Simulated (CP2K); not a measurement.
# RM1 run of C3H5F2 (SMILES F[CH]CCF)

Aim: the vertical ionisation energy of C3H5F2 at RM1, from 2 runs. 

The results are computed with CP2K 2026.2.

3 further runs of the same task are left out: 2 that didn't finish, 1 set aside as unsound or not needed.

## 1. Starting point

C3H5F2 has 10 atoms, charge 0, and is taken as a doublet. SMILES: `F[CH]CCF`. Geometry: relaxed at GFN2-xTB. This is one conformer, not always the lowest.

Bond lengths: F1–C2 1.347 Å, C2–C3 1.472 Å, C3–C4 1.544 Å, C4–F5 1.370 Å, C2–H6 1.075 Å, C3–H7 1.092 Å, C3–H8 1.091 Å, C4–H9 1.094 Å, C4–H10 1.095 Å. Some angles: F1–C2–C3 117.1°, C2–C3–C4 112.9°, C3–C4–F5 110.0°, F1–C2–H6 113.3°, C3–C2–H6 124.8°, C2–C3–H7 109.6°, C2–C3–H8 109.3°, C4–C3–H7 107.3°, C4–C3–H8 108.0°, C3–C4–H9 111.4°.

## 2. The energy at RM1

Contents of run.inp:

```
&FORCE_EVAL
   METHOD QS
   &DFT
      CHARGE 0
      MULTIPLICITY 2
      LSD T
      &QS
         METHOD RM1
         EPS_DEFAULT 1.0E-10
         &SE
            &COULOMB
               CUTOFF [angstrom] 50
               RC_RANGE [angstrom] 0
            &END COULOMB
            &EXCHANGE
               CUTOFF [angstrom] 50
               RC_RANGE [angstrom] 0
            &END EXCHANGE
         &END SE
      &END QS
      &POISSON
         PERIODIC NONE
         POISSON_SOLVER ANALYTIC
      &END POISSON
      &SCF
         SCF_GUESS ATOMIC
         EPS_SCF 1.0E-07
         MAX_SCF 80
         ADDED_MOS 2
         &DIAGONALIZATION
            ALGORITHM STANDARD
         &END DIAGONALIZATION
         &MIXING
            METHOD DIRECT_P_MIXING
            ALPHA 0.4
         &END MIXING
      &END SCF
      &PRINT
         &MOMENTS
            PERIODIC F
            REFERENCE COM
            MAX_MOMENT 1
         &END MOMENTS
         &MO ON
            ENERGIES T
            OCCUPATION_NUMBERS T
            NDIGITS 6
            &EACH
               QS_SCF 0
            &END EACH
            ADD_LAST NUMERIC
         &END MO
         &HIRSHFELD OFF
         &END HIRSHFELD
      &END PRINT
   &END DFT
   &SUBSYS
      &CELL
         ABC [angstrom] 13.2 13.2 13.8
         PERIODIC NONE
      &END CELL
      &COORD
         F     -1.860830    -0.723470     1.067960
         C     -0.564920    -0.394050     1.228850
         C      0.323170    -0.577730     0.069210
         C      0.254770     0.596140    -0.931890
         F      0.791840     1.724010    -0.370120
         H     -0.401000     0.313940     2.020550
         H      0.038260    -1.482230    -0.471720
         H      1.354420    -0.665240     0.415210
         H     -0.779530     0.831290    -1.199920
         H      0.843820     0.377330    -1.828130
      &END COORD
      &TOPOLOGY
         &CENTER_COORDINATES
         &END CENTER_COORDINATES
      &END TOPOLOGY
   &END SUBSYS
&END FORCE_EVAL
&GLOBAL
   PROJECT run
   RUN_TYPE ENERGY
   PRINT_LEVEL MEDIUM
&END GLOBAL
```

On the command line:

```sh
$ OMP_NUM_THREADS=1 cp2k.psmp run.inp > run.out
```

Standard output, shortened:

```text
CP2K| version string:                                       CP2K version 2026.2
[...]
 GLOBAL| Method name                                                        CP2K
[...]
 GLOBAL| Run type                                                         ENERGY
[...]
                             - Atoms:                                         10
[...]
                             - Spherical basis functions:                     25
[...]
 Number of electrons:                                                         16
[...]
     1 P_Mix/Diag. 0.40E+00    0.0     0.37909867       -45.3763517134 -4.54E+01
[...]
    21 DIIS/Diag.  0.69E-07    0.0     0.00000002       -52.2278456835 -1.28E-13
  *** SCF run converged in    21 steps ***
  Core-core repulsion energy [eV]:                           2418.17948422784048
  Core Hamiltonian energy [eV]:                             -2344.05926608651635
  Two-electron integral energy [eV]:                        -2990.62435007321983
  Electronic energy [eV]:                                   -3839.37144112312626
  Total energy [eV]:                                        -1421.19195689528624
  Atomic reference energy [eV]:                              1417.76337402773947
  Heat of formation [kcal/mol]:                               -79.06500547699270
[...]
 SE_DIPOLE| Moment [Debye]         -0.79847408       0.74525992       0.88239716
 SE_DIPOLE| Derivative [a.u.]       0.00000000       0.00000000       0.00000000
 ENERGY| Total FORCE_EVAL ( QS ) energy [hartree]            -52.227845683521345
[...]
```

Run time: 0.3 s. Hardware: 1 thread of Arm Neoverse V1, shared host.

## 3. The singlet cation

Contents of job.inp:

```
&GLOBAL
 PROJECT_NAME job
 RUN_TYPE ENERGY
 PRINT_LEVEL MEDIUM
&END GLOBAL
&FORCE_EVAL
 METHOD Quickstep
 &DFT
  CHARGE 1
  &QS
   METHOD RM1
   EPS_DEFAULT 1.0E-10
   &SE
    &COULOMB
     CUTOFF [angstrom] 50
     RC_RANGE [angstrom] 0
    &END COULOMB
    &EXCHANGE
     CUTOFF [angstrom] 50
     RC_RANGE [angstrom] 0
    &END EXCHANGE
   &END SE
  &END QS
  &POISSON
   PERIODIC NONE
   POISSON_SOLVER ANALYTIC
  &END POISSON
  &SCF
   SCF_GUESS ATOMIC
   EPS_SCF 1.0E-07
   MAX_SCF 150
   ADDED_MOS 8
   &DIAGONALIZATION
    ALGORITHM STANDARD
   &END DIAGONALIZATION
   &MIXING
    METHOD DIRECT_P_MIXING
    ALPHA 0.4
   &END MIXING
  &END SCF
  &PRINT
   &MOMENTS
    PERIODIC F
    REFERENCE COM
    MAX_MOMENT 1
   &END MOMENTS
   &MO ON
    ENERGIES T
    OCCUPATION_NUMBERS T
    NDIGITS 6
    &EACH
     QS_SCF 0
    &END EACH
    ADD_LAST NUMERIC
   &END MO
   &HIRSHFELD OFF
   &END HIRSHFELD
  &END PRINT
 &END DFT
 &SUBSYS
  &CELL
   ABC 13.2 13.2 13.8
   PERIODIC NONE
  &END CELL
  &COORD
   F     -1.860830    -0.723470     1.067960
   C     -0.564920    -0.394050     1.228850
   C      0.323170    -0.577730     0.069210
   C      0.254770     0.596140    -0.931890
   F      0.791840     1.724010    -0.370120
   H     -0.401000     0.313940     2.020550
   H      0.038260    -1.482230    -0.471720
   H      1.354420    -0.665240     0.415210
   H     -0.779530     0.831290    -1.199920
   H      0.843820     0.377330    -1.828130
  &END COORD
  &TOPOLOGY
   &CENTER_COORDINATES
   &END CENTER_COORDINATES
  &END TOPOLOGY
 &END SUBSYS
&END FORCE_EVAL
```

On the command line:

```sh
$ OMP_NUM_THREADS=1 cp2k.psmp job.inp > job.out
```

Standard output, shortened:

```text
CP2K| version string:                                       CP2K version 2026.2
[...]
 GLOBAL| Method name                                                        CP2K
[...]
 GLOBAL| Run type                                                         ENERGY
[...]
                             - Atoms:                                         10
[...]
                             - Spherical basis functions:                     25
[...]
 Number of electrons:                                                         30
[...]
     1 P_Mix/Diag. 0.40E+00    0.0     0.74992846       -44.8308978075 -4.48E+01
[...]
    23 DIIS/Diag.  0.63E-07    0.0     0.00000003       -51.8946716488 -2.13E-14
  *** SCF run converged in    23 steps ***
  Core-core repulsion energy [eV]:                           2418.17948422784048
  Core Hamiltonian energy [eV]:                             -2306.16825685100730
  Two-electron integral energy [eV]:                        -3048.27411544408051
  Electronic energy [eV]:                                   -3830.30531457304733
  Total energy [eV]:                                        -1412.12583034520731
  Atomic reference energy [eV]:                              1417.76337402773947
  Heat of formation [kcal/mol]:                               130.00485604571816
[...]
 SE_DIPOLE| Moment [Debye]          0.16168456       3.31477263      -2.25182848
 SE_DIPOLE| Derivative [a.u.]       0.00000000       0.00000000       0.00000000
 ENERGY| Total FORCE_EVAL ( QS ) energy [hartree]            -51.894671648791224
[...]
```

Wall time 0.28 s (1 thread of Arm Neoverse V1, shared host).

## 4. Summary of results

At RM1:

| quantity | value |
| --- | --- |
| doublet C3H5F2: total energy | -52.22785 Eh |
| doublet C3H5F2: dipole moment | 1.40 D |
| doublet C3H5F2: HOMO energy (highest over α and β) | -9.51 eV |
| doublet C3H5F2: LUMO energy (lowest over α and β) | 0.69 eV |
| doublet C3H5F2: heat of formation | -79.1 kcal/mol |
| singlet cation: total energy | -51.89467 Eh |
| singlet cation: HOMO energy | -17.64 eV |
| singlet cation: LUMO energy | -8.56 eV |
| singlet cation: HOMO–LUMO gap | 9.07 eV |
| singlet cation: heat of formation | 130.0 kcal/mol |
| vertical ionisation energy (to the singlet cation) | 9.066 eV |

In words: Removing an electron at fixed nuclei costs 9.07 eV (875 kJ/mol). Only the singlet of the ionised species was computed; a triplet could lie lower.
